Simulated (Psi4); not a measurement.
# C2H5B (SMILES BC=C): B3LYP/6-311+G(d,p)

Aim: the vertical ionisation energy of C2H5B at B3LYP/6-311+G**, from 2 runs. 

Program for the calculation: Psi4 1.11.

4 further runs of the same task are left out: 1 that didn't finish, 3 set aside as unsound or not needed.

**1. The structure to begin with**

C2H5B: 8 atoms, total charge 0, spin state singlet. SMILES: `BC=C`. Geometry: relaxed at PBE0-D4/def2-TZVP.

Bond lengths: B1–C2 1.534 Å, C2–C3 1.339 Å, B1–H4 1.199 Å, B1–H5 1.197 Å, C2–H6 1.089 Å, C3–H7 1.086 Å, C3–H8 1.087 Å. Angles: B1–C2–C3 120.5°, B1–C2–H6 121.7°, C3–C2–H6 117.7°, C2–B1–H4 118.7°, C2–B1–H5 122.0°, C2–C3–H7 120.6°, C2–C3–H8 123.0°, H4–B1–H5 119.3°, H7–C3–H8 116.4°.

**2. A single-point energy at B3LYP/6-311+G(d,p)**

The input, calc.dat:

```
memory 1600 MB

molecule {
  0 1
  B     -1.17011842     1.65596700    -1.31128096
  C      0.60849181     0.51684010     0.67557709
  C      0.86832915    -1.99233825     0.87966751
  H     -2.31756012     0.25681378    -2.67358452
  H     -1.44148309     3.88962328    -1.53710323
  H      1.69584022     1.69980865     1.96021291
  H     -0.17517761    -3.25505325    -0.35791413
  H      2.10572182    -2.87956467     2.25916758
  units au
  symmetry c1
}

set basis 6-311+G**
set reference rks
set puream true
set e_convergence 1e-09
set d_convergence 1e-08
set scf_type pk
set dft_radial_points 99
set dft_spherical_points 590

result, w = energy('b3lyp', return_wfn=True)
oeprop(w, 'DIPOLE', 'LOWDIN_CHARGES', 'MULLIKEN_CHARGES', title='B3LYP')
```

On the command line:

```sh
$ psi4 calc.dat calc.out -n 1
```

calc.out, cut to the lines that bear on the results:

```text
[...]
  Running in c1 symmetry.
[...]
  Nuclear repulsion =   58.087442239665663
[...]
  Multiplicity = 1
[...]
  Nalpha       = 11
  Nbeta        = 11
[...]
    Number of basis functions: 96
[...]
   @RKS iter   1:  -103.72367101699635   -4.85729e-01   8.07150e-03 DIIS/ADIIS
[...]
   @RKS iter  11:  -104.06032396617505   -8.81073e-13   2.79868e-09 DIIS
[...]
    Orbital Energies [Eh]
    ---------------------
    Doubly Occupied:
       1A    -10.200024     2A    -10.165795     3A     -6.741812
       4A     -0.780243     5A     -0.596677     6A     -0.508270
       7A     -0.460149     8A     -0.409320     9A     -0.336259
      10A     -0.331097    11A     -0.304098
[...]
  @RKS Final Energy:  -104.06032396617505
   => Energetics <=
    Nuclear Repulsion Energy =             58.0874422396656627
    One-Electron Energy =                -252.8679493653349653
    Two-Electron Energy =                 104.2736037379582399
    DFT Exchange-Correlation Energy =     -13.5534205784639674
    Empirical Dispersion Energy =           0.0000000000000000
    VV10 Nonlocal Energy =                  0.0000000000000000
    Total Energy =                       -104.0603239661750479
[...]
 Multipole Moments:
 ------------------------------------------------------------------------------------
     Multipole            Electronic (a.u.)      Nuclear  (a.u.)        Total (a.u.)
 ------------------------------------------------------------------------------------
 L = 1.  Multiply by 2.5417464519 to convert [e a0] to [Debye]
 Dipole X            :         -0.0337595            0.2925249            0.2587653
 Dipole Y            :          0.6354690           -0.9903121           -0.3548431
 Dipole Z            :         -0.0151030            0.2973398            0.2822367
 Magnitude           :                                                    0.5220447
[...]
  Mulliken Charges: (a.u.)
   Center  Symbol    Alpha    Beta     Spin     Total
       1     B     2.47670  2.47670  0.00000  0.04660
       2     C     3.06233  3.06233  0.00000 -0.12466
       3     C     3.13303  3.13303  0.00000 -0.26605
       4     H     0.51673  0.51673  0.00000 -0.03346
       5     H     0.51348  0.51348  0.00000 -0.02696
       6     H     0.43669  0.43669  0.00000  0.12662
       7     H     0.43004  0.43004  0.00000  0.13991
       8     H     0.43101  0.43101  0.00000  0.13798
   Total alpha = 11.00000, Total beta = 11.00000, Total charge =  0.00000
[...]
```

It took 20 s on 1 thread of AMD EPYC 7R43 (Zen 3), shared host; peak memory 0.77 GiB.

**3. The doublet cation at the same level**

The input, input.dat:

```
memory 1600 MB

molecule mol {
  1 2
  B
  C 1 r2
  C 2 r3 1 a3
  H 1 r4 2 a4 3 d4
  H 1 r5 4 a5 2 d5
  H 2 r6 3 a6 1 d6
  H 3 r7 2 a7 6 d7
  H 3 r8 7 a8 2 d8

  r2 = 1.534493
  r3 = 1.339262
  a3 = 120.51062
  r4 = 1.198574
  a4 = 118.69677
  d4 = -0.03842
  r5 = 1.196673
  a5 = 119.29494
  d5 = 179.99234
  r6 = 1.088618
  a6 = 117.7423
  d6 = 179.98237
  r7 = 1.086421
  a7 = 120.59647
  d7 = -179.99903
  r8 = 1.087241
  a8 = 116.43976
  d8 = -179.99719
  symmetry c1
}

set basis 6-311+G**
set reference uks
set puream true
set e_convergence 1e-09
set d_convergence 1e-08
set scf_type pk
set dft_radial_points 99
set dft_spherical_points 590
set maxiter 100

e, wfn = energy("b3lyp", return_wfn=True)
oeprop(wfn, "LOWDIN_CHARGES", "MAYER_INDICES", "QUADRUPOLE")
print_variables()
```

On the command line:

```sh
$ psi4 -i input.dat -o output.dat -n 1
```

output.dat, cut to the lines that bear on the results:

```text
[...]
  Running in c1 symmetry.
[...]
  Nuclear repulsion =   58.087438547500277
[...]
  Multiplicity = 2
[...]
  Nalpha       = 11
  Nbeta        = 10
[...]
    Number of basis functions: 96
[...]
   @UKS iter   1:  -103.35713104151843   -1.19189e-01   7.41762e-03 DIIS/ADIIS
[...]
   @UKS iter  18:  -103.65825720961797   -1.48646e-11   9.84114e-09 DIIS
[...]
   @S^2 Observed:                7.516098195E-01
[...]
  @UKS Final Energy:  -103.65825720961797
   => Energetics <=
    Nuclear Repulsion Energy =             58.0874385475002768
    One-Electron Energy =                -246.6849877169977390
    Two-Electron Energy =                  98.2777699783464556
    DFT Exchange-Correlation Energy =     -13.3384780184669793
    Empirical Dispersion Energy =           0.0000000000000000
    VV10 Nonlocal Energy =                  0.0000000000000000
    Total Energy =                       -103.6582572096179717
[...]
 Multipole Moments:
 ------------------------------------------------------------------------------------
     Multipole            Electronic (a.u.)      Nuclear  (a.u.)        Total (a.u.)
 ------------------------------------------------------------------------------------
 L = 1.  Multiply by 2.5417464519 to convert [e a0] to [Debye]
 Dipole X            :          0.0001694           -0.0000651            0.0001043
 Dipole Y            :          0.4272725           -0.7472842           -0.3200117
 Dipole Z            :          0.1907658            0.7721819            0.9629477
 Magnitude           :                                                    1.0147294
 L = 2.  Multiply by 1.3450342976 to convert [e a0^2] to [Debye ang]
 Quadrupole XX       :        -12.0950930            0.0000037          -12.0950893
 Quadrupole XY       :          0.0056579           -0.0069192           -0.0012613
[...]
```

Wall time 51 s (1 thread of AMD EPYC 7R43 (Zen 3), shared host); peak memory 0.77 GiB.

**4. Results**

At B3LYP/6-311+G**:

| quantity | value |
| --- | --- |
| singlet C2H5B: total energy | -104.06032 Eh |
| singlet C2H5B: dipole moment | 1.33 D |
| singlet C2H5B: HOMO energy | -8.27 eV |
| singlet C2H5B: LUMO energy | -2.32 eV |
| singlet C2H5B: HOMO–LUMO gap | 5.96 eV |
| doublet cation: total energy | -103.65826 Eh |
| doublet cation: HOMO energy (highest over α and β) | -14.90 eV |
| doublet cation: LUMO energy (lowest over α and β) | -13.65 eV |
| doublet cation: ⟨S²⟩ | 0.752 |
| vertical ionisation energy (to the doublet cation) | 10.941 eV |

**Reading.** Removing an electron at fixed nuclei costs 10.94 eV (1056 kJ/mol). −ε(HOMO) before ionisation, 8.27 eV, is 2.67 eV below this ionisation energy. Mulliken charges (singlet C2H5B) run from -0.27 on C3 to +0.14 on H7; in a basis this large or diffuse they mean little.
